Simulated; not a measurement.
Trial structure: [hydrogen isocyanide]+ (intended: bonds C1–N2, N2–H3), bond C1-N2 stretched by 1.4 A.

```xyz
3

C      2.0087     0.3448     0.0000
N     -0.5126    -0.0879     0.0000
H     -1.4961    -0.2568     0.0000
```
Charge +1, spin multiplicity 2.

Level of theory: frozen-core CCSD(T)/6-31G, unrestricted.

Convergence was not reached. Cause: geometry relaxation stalled after 97 steps at max|allowed force component| = 1.32e-1 eV/Å: a line search along the steepest descent rejected every trial down to a displacement of 1.9e-6 Å, where the energy changed by +1.88e-5 eV against the -3.77e-7 eV the forces predict: the energy disagrees with the forces at that scale. The stretched C1–N2 bond had already closed again well before the stall.

It made 97 energy evaluations.
